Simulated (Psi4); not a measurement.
# CH3NO (formaldoxime): levels of theory compared

We compute a comparison of 5 runs (HF/STO-3G, B3LYP/6-31G*, DSD-PBEP86/def2-TZVP, wB97X-V/def2-TZVP, MP3/def2-TZVP) of CH3NO (formaldoxime). 

Program for the calculation: Psi4 1.11.

### Step 1. The molecule

CH3NO has 6 atoms, charge 0, and is taken as a singlet. SMILES: `C=NO`. The C1–H4 distance was set to 1.625 Å, away from the relaxed value. At this shape a bond of the SMILES string is far longer than usual.

Bond lengths: C1–N2 1.263 Å, N2–O3 1.378 Å, C1–H5 1.089 Å, O3–H6 0.961 Å. Angles: C1–N2–O3 112.0°, N2–C1–H5 122.7°, N2–O3–H6 103.2°. A long bond or contact: C1–H4 1.625 Å.

### Step 2. Energy and gradient at HF/STO-3G (run 1)

File input.json:

```json
{
 "schema_name": "qcschema_input",
 "schema_version": 1,
 "molecule": {
  "schema_name": "qcschema_molecule",
  "schema_version": 2,
  "symbols": ["C", "N", "O", "H", "H", "H"],
  "geometry": [-0.3463131, 0.81439259, -0.54148779, 0.75178785, -0.81731033, 0.81053566, 2.92962162, 0.1167246, 1.89125113, -2.94383425, -0.06939074, -1.91880901, 0.38087241, 2.72329944, -0.79369064, 3.55719967, -1.29471184, 2.8477927],
  "molecular_charge": 0,
  "molecular_multiplicity": 1,
  "fix_symmetry": "c1",
  "fix_com": true,
  "fix_orientation": true
 },
 "driver": "gradient",
 "model": {
  "method": "scf",
  "basis": "STO-3G"
 },
 "keywords": {
  "puream": true,
  "e_convergence": 1e-09,
  "d_convergence": 1e-08,
  "scf_type": "pk",
  "scf_properties": ["QUADRUPOLE", "WIBERG_LOWDIN_INDICES", "LOWDIN_CHARGES"]
 }
}
```

Command:

```sh
psi4 --qcschema input.json -n 1 --memory 2200MB
```

stdout:

```text
[...]
  Running in c1 symmetry.
[...]
  Nuclear repulsion =   69.752149780744489
[...]
  Multiplicity = 1
[...]
  Nalpha       = 12
  Nbeta        = 12
[...]
    Number of basis functions: 18
[...]
   @RHF iter   1:  -166.48261121295531   -2.03995e+00   1.30066e-02 ADIIS/DIIS
[...]
   @RHF iter  11:  -166.52737240253080   -1.33582e-12   8.24642e-09 DIIS
[...]
    Orbital Energies [Eh]
    ---------------------
    Doubly Occupied:
       1A    -20.325106     2A    -15.393940     3A    -11.076151
       4A     -1.376529     5A     -1.086758     6A     -0.728094
       7A     -0.638704     8A     -0.562000     9A     -0.517368
      10A     -0.428724    11A     -0.335536    12A     -0.325361
[...]
  @RHF Final Energy:  -166.52737240253080
   => Energetics <=
    Nuclear Repulsion Energy =             69.7521497807444888
    One-Electron Energy =                -366.9705015727006412
    Two-Electron Energy =                 130.6909793894253369
    Total Energy =                       -166.5273724025308013
[...]
 Multipole Moments:
 ------------------------------------------------------------------------------------
     Multipole            Electronic (a.u.)      Nuclear  (a.u.)        Total (a.u.)
 ------------------------------------------------------------------------------------
 L = 1.  Multiply by 2.5417464519 to convert [e a0] to [Debye]
 Dipole X            :        -27.5860697           27.6158471            0.0297774
 Dipole Y            :         -1.3936093            1.4581769            0.0645676
 Dipole Z            :        -17.6952301           17.6901250           -0.0051051
 Magnitude           :                                                    0.0712863
 L = 2.  Multiply by 1.3450342976 to convert [e a0^2] to [Debye ang]
 Quadrupole XX       :       -105.6900378           94.8022474          -10.8877904
 Quadrupole XY       :          5.2842176           -6.6216895           -1.3374720
[...]
  -Total Gradient:
     Atom            X                  Y                   Z
    ------   -----------------  -----------------  -----------------
       1        0.136172777826     0.033672966077     0.077065072974
       2        0.025453745601     0.036587754081     0.002775234483
       3       -0.019610557564    -0.050605367027     0.006466419002
       4       -0.137517573367    -0.048908474468    -0.072103970552
       5        0.007310881040    -0.005326699001     0.006875301111
       6       -0.011809273537     0.034579820337    -0.021078057018
[...]
```

The result, in JSON:

```text
{
 "driver": "gradient",
 "model": {
  "method": "scf",
  "basis": "STO-3G"
 },
 "success": true,
 "return_result": [0.1361727778262012, 0.03367296607726655, 0.07706507297364515, 0.025453745601476646, 0.036587754081234714, 0.0027752344827455255, -0.019610557564444797, -0.05060536702700624, 0.006466419001786697, -0.13751757336692277, -0.0489084744682486, -0.07210397055177795, 0.007310881039925249, -0.00532669900071836, 0.006875301111331805, -0.011809273536965162, 0.034579820337392375, -0.02107805701810067],
 "properties": {
  "calcinfo_nbasis": 18,
  "calcinfo_nmo": 18,
  "calcinfo_nalpha": 12,
  "calcinfo_nbeta": 12,
  "calcinfo_natom": 6,
  "nuclear_repulsion_energy": 69.75214978074449,
  "return_energy": -166.5273724025308,
  "return_gradient": [0.1361727778262012, 0.03367296607726655, 0.07706507297364515, 0.025453745601476646, 0.036587754081234714, 0.0027752344827455255, -0.019610557564444797, -0.05060536702700624, 0.006466419001786697, -0.13751757336692277, -0.0489084744682486, -0.07210397055177795, 0.007310881039925249, -0.00532669900071836, 0.006875301111331805, -0.011809273536965162, 0.034579820337392375, -0.02107805701810067],
  "scf_one_electron_energy": -366.97050157270064,
  "scf_two_electron_energy": 130.69097938942534,
  "scf_dipole_moment": [0.029777449032046377, 0.06456760969026765, -0.005105120349231385],
  "scf_total_energy": -166.5273724025308,
  "scf_total_gradient": [0.1361727778262012, 0.03367296607726655, 0.07706507297364515, 0.025453745601476646, 0.036587754081234714, 0.0027752344827455255, -0.019610557564444797, -0.05060536702700624, 0.006466419001786697, -0.13751757336692277, -0.0489084744682486, -0.07210397055177795, 0.007310881039925249, -0.00532669900071836, 0.006875301111331805, -0.011809273536965162, 0.034579820337392375, -0.02107805701810067],
  "scf_iterations": 11
 }
}
```

Wall time 1.9 s (1 thread of Intel Xeon Platinum 8375C at 2.90GHz (Ice Lake), shared host); peak memory 0.18 GiB.

### Step 3. The energy at B3LYP/6-31G(d) (Cartesian functions) (run 2)

Edit input.json of step 2 so:

```diff
@@ -10,13 +10,11 @@
   "molecular_multiplicity": 1,
-  "fix_symmetry": "c1",
-  "fix_com": true,
-  "fix_orientation": true
+  "fix_symmetry": "c1"
  },
- "driver": "gradient",
+ "driver": "energy",
  "model": {
-  "method": "scf",
-  "basis": "STO-3G"
+  "method": "b3lyp",
+  "basis": "6-31G*"
  },
  "keywords": {
-  "puream": true,
+  "puream": false,
   "e_convergence": 1e-09,
@@ -24,3 +22,4 @@
   "scf_type": "pk",
-  "scf_properties": ["QUADRUPOLE", "WIBERG_LOWDIN_INDICES", "LOWDIN_CHARGES"]
+  "dft_radial_points": 99,
+  "dft_spherical_points": 590
  }
```

Command:

```sh
psi4 --qcschema input.json -n 1 --memory 2200MB
```

stdout:

```text
[...]
  Running in c1 symmetry.
[...]
  Nuclear repulsion =   69.752149780744489
[...]
  Multiplicity = 1
[...]
  Nalpha       = 12
  Nbeta        = 12
[...]
    Number of basis functions: 51
[...]
   @RKS iter   1:  -169.56067288716338   -3.61638e-01   1.12227e-02 DIIS/ADIIS
[...]
   @RKS iter  11:  -169.72935059380799   -1.10845e-12   4.72250e-09 DIIS
[...]
    Orbital Energies [Eh]
    ---------------------
    Doubly Occupied:
       1A    -19.198661     2A    -14.396258     3A    -10.255293
       4A     -1.101183     5A     -0.865288     6A     -0.589846
       7A     -0.539506     8A     -0.462651     9A     -0.419175
      10A     -0.361165    11A     -0.279031    12A     -0.269274
[...]
  @RKS Final Energy:  -169.72935059380799
   => Energetics <=
    Nuclear Repulsion Energy =             69.7521497807444888
    One-Electron Energy =                -368.7853611676884498
    Two-Electron Energy =                 146.9774526874610672
    DFT Exchange-Correlation Energy =     -17.6735918943251100
    Empirical Dispersion Energy =           0.0000000000000000
    VV10 Nonlocal Energy =                  0.0000000000000000
    Total Energy =                       -169.7293505938079932
[...]
 Multipole Moments:
 ------------------------------------------------------------------------------------
     Multipole            Electronic (a.u.)      Nuclear  (a.u.)        Total (a.u.)
 ------------------------------------------------------------------------------------
 L = 1.  Multiply by 2.5417464519 to convert [e a0] to [Debye]
 Dipole X            :          1.4337045           -1.2944430            0.1392615
 Dipole Y            :         -0.5867421            0.6240752            0.0373331
 Dipole Z            :          1.1726935           -1.0949894            0.0777041
 Magnitude           :                                                    0.1637848
[...]
```

The result, in JSON:

```text
{
 "driver": "energy",
 "model": {
  "method": "b3lyp",
  "basis": "6-31G*"
 },
 "success": true,
 "return_result": -169.729350593808,
 "properties": {
  "calcinfo_nbasis": 51,
  "calcinfo_nmo": 51,
  "calcinfo_nalpha": 12,
  "calcinfo_nbeta": 12,
  "calcinfo_natom": 6,
  "nuclear_repulsion_energy": 69.75214978074449,
  "return_energy": -169.729350593808,
  "scf_one_electron_energy": -368.78536116768845,
  "scf_two_electron_energy": 146.97745268746107,
  "scf_xc_energy": -17.67359189432511,
  "scf_dipole_moment": [0.13926149666614518, 0.037333104013669405, 0.07770411380849085],
  "scf_total_energy": -169.729350593808,
  "scf_iterations": 11
 }
}
```

Run time: 9.6 s. Hardware: 1 thread of Intel Xeon Platinum 8375C at 2.90GHz (Ice Lake), shared host; peak memory 0.69 GiB.

Run 3 isn't shown in full; the table further down has it.

### Step 4. A single-point energy at wB97X-V/def2-TZVP (run 4)

File ch3no_ase.py:

```python
import numpy as np
from ase.calculators.psi4 import Psi4
from ase import Atoms

a = Atoms(['C', 'N', 'O', 'H', 'H', 'H'], positions=[
    [-0.183261, 0.430958, -0.286543],
    [0.397829, -0.432502, 0.428917],
    [1.550289, 0.061768, 1.000807],
    [-1.557810, -0.036720, -1.015390],
    [0.201549, 1.441108, -0.420003],
    [1.882389, -0.685132, 1.506987],
])
calc = Psi4(atoms=a, method='wb97x-v', basis='def2-TZVP', memory='2200MB', num_threads=1, charge=0, multiplicity=1, label='calc', reference='rks')
calc.psi4.set_options({'puream': True, 'e_convergence': 1e-09, 'd_convergence': 1e-08, 'scf_type': 'pk', 'dft_radial_points': 99, 'dft_spherical_points': 590})
a.calc = calc

print(f'energy: {a.get_potential_energy():.6f} eV')
```

Command:

```sh
python ch3no_ase.py
```

calc.dat:

```text
[...]
  Running in c1 symmetry.
[...]
  Nuclear repulsion =   69.752149697331930
[...]
  Multiplicity = 1
[...]
  Nalpha       = 12
  Nbeta        = 12
[...]
    Number of basis functions: 111
[...]
   @RKS iter   1:  -169.62538398121879   -6.70029e-01   4.50854e-03 ADIIS/DIIS
[...]
   @RKS iter  12:  -169.74545665369962   -3.86535e-12   3.45677e-09 DIIS
[...]
    Orbital Energies [Eh]
    ---------------------
    Doubly Occupied:
       1A    -19.264139     2A    -14.475229     3A    -10.342960
       4A     -1.236611     5A     -0.998074     6A     -0.712403
       7A     -0.658286     8A     -0.582444     9A     -0.542177
      10A     -0.470773    11A     -0.388939    12A     -0.380201
[...]
  @RKS Final Energy:  -169.74545665369962
   => Energetics <=
    Nuclear Repulsion Energy =             69.7521496973319302
    One-Electron Energy =                -368.7041934158144727
    Two-Electron Energy =                 144.3776838622228524
    DFT Exchange-Correlation Energy =     -15.2683021793472680
    Empirical Dispersion Energy =           0.0000000000000000
    VV10 Nonlocal Energy =                  0.0972053819073078
    Total Energy =                       -169.7454566536996197
[...]
 Multipole Moments:
 ------------------------------------------------------------------------------------
     Multipole            Electronic (a.u.)      Nuclear  (a.u.)        Total (a.u.)
 ------------------------------------------------------------------------------------
 L = 1.  Multiply by 2.5417464519 to convert [e a0] to [Debye]
 Dipole X            :          1.3641628           -1.2944430            0.0697198
 Dipole Y            :         -0.5508396            0.6240752            0.0732356
 Dipole Z            :          1.1129562           -1.0949894            0.0179668
 Magnitude           :                                                    0.1026991
[...]
```

The script printed:

```text
energy: -4619.009147 eV
```

It took 1.7 min on 1 thread of Intel Xeon Platinum 8375C at 2.90GHz (Ice Lake), shared host; peak memory 0.99 GiB.

### Step 5. A single-point energy at MP3/def2-TZVP (run 5)

File job.inp:

```
memory 2.2 GB

molecule m {
  C     -0.183261     0.430958    -0.286543
  N      0.397829    -0.432502     0.428917
  O      1.550289     0.061768     1.000807
  H     -1.557810    -0.036720    -1.015390
  H      0.201549     1.441108    -0.420003
  H      1.882389    -0.685132     1.506987
  units angstrom
  symmetry c1
  no_reorient
  no_com
}

set puream true
set e_convergence 1e-09
set d_convergence 1e-08
set scf_type pk
set num_frozen_docc 3
set mp_type conv

energy_value, wavefunction = energy('mp3/def2-TZVP', return_wfn=True)
```

Command:

```sh
psi4 -i job.inp -o job.out -n 1
```

job.out:

```text
[...]
  Running in c1 symmetry.
[...]
  Nuclear repulsion =   69.752149697331930
[...]
  Multiplicity = 1
[...]
  Nalpha       = 12
  Nbeta        = 12
[...]
    Number of basis functions: 111
[...]
   @RHF iter   1:  -168.74892841097858   -8.66124e-01   3.26863e-03 ADIIS/DIIS
[...]
   @RHF iter  12:  -168.82557914322089   -2.42153e-11   9.11234e-09 DIIS
[...]
    Orbital Energies [Eh]
    ---------------------
    Doubly Occupied:
       1A    -20.609549     2A    -15.638710     3A    -11.318642
       4A     -1.447767     5A     -1.161376     6A     -0.800826
       7A     -0.729389     8A     -0.662225     9A     -0.610097
      10A     -0.512175    11A     -0.432367    12A     -0.412036
[...]
  @RHF Final Energy:  -168.82557914322089
   => Energetics <=
    Nuclear Repulsion Energy =             69.7521496973319302
    One-Electron Energy =                -368.4851420855459310
    Two-Electron Energy =                 129.9074132449931369
    Total Energy =                       -168.8255791432208923
[...]
 Multipole Moments:
 ------------------------------------------------------------------------------------
     Multipole            Electronic (a.u.)      Nuclear  (a.u.)        Total (a.u.)
 ------------------------------------------------------------------------------------
 L = 1.  Multiply by 2.5417464519 to convert [e a0] to [Debye]
 Dipole X            :        -27.5972299           27.6158472            0.0186173
 Dipole Y            :         -1.3512433            1.4581769            0.1069337
 Dipole Z            :        -17.7188650           17.6901250           -0.0287400
 Magnitude           :                                                    0.1122827
[...]
	SCS-MP2 Total Energy (a.u.)        :  -169.42453330756885
	SOS-MP2 Total Energy (a.u.)        :  -169.42082509642074
[...]
	SOS-PI-MP2 Total Energy (a.u.)     :  -169.46661324666690
[...]
	MP2 Total Energy (a.u.)            :  -169.43194972986498
[...]
	SCS-MP3 Total Energy (a.u.)        :  -169.42748020478768
[...]
	MP3 Total Energy (a.u.)            :  -169.44373731874029
[...]
```

It took 18 s on 1 thread of Intel Xeon Platinum 8375C at 2.90GHz (Ice Lake), shared host; peak memory 1.6 GiB.

### Step 6. Overview of the runs

```tsv
run	level	task	Cartesian functions	energy (Eh)	dipole moment (D)	HOMO energy (eV)	LUMO energy (eV)	wall time
1	HF/STO-3G	gradient	no	-166.527372	0.18	-8.85	8.00	1.9 s
2	B3LYP/6-31G* (Cartesian functions)	energy	yes	-169.729351	0.42	-7.33	-0.65	9.6 s
3	DSD-PBEP86/def2-TZVP (density fitting for correlation)	energy	no	-169.522850	–	-10.10	1.34	23 s
4	wB97X-V/def2-TZVP	energy	no	-169.745457	0.26	-10.35	1.42	1.7 min
5	MP3/def2-TZVP	energy	no	-169.443737	–	-11.21	2.70	18 s
```

### Step 7. What came out

```
                                          quantity          value
                               run 5: total energy  -169.44374 Eh
        run 5: HOMO energy (Hartree–Fock orbitals)      -11.21 eV
        run 5: LUMO energy (Hartree–Fock orbitals)        2.70 eV
      run 5: HOMO–LUMO gap (Hartree–Fock orbitals)       13.91 eV
run 5: correlation energy (3 core orbitals frozen)     -618.2 mEh
```

Over runs 1, 2, 4 the dipole moment (its size) runs from 0.18 D (HF/STO-3G) to 0.42 D (B3LYP/6-31G*). The two ends differ in method and basis. Over runs 1, 2, 3, 4 the HOMO–LUMO gap runs from 6.67 eV (B3LYP/6-31G*) to 16.85 eV (HF/STO-3G). Totals of different functionals can't be ranked against each other. In run 1 the basis is minimal, so the values are rough. In all runs a closed-shell determinant meets a far-stretched bond; if it breaks into open shells, such a determinant describes it badly, and no broken-symmetry solution was shown. All runs together took 2.6 min, the longest 1.7 min.
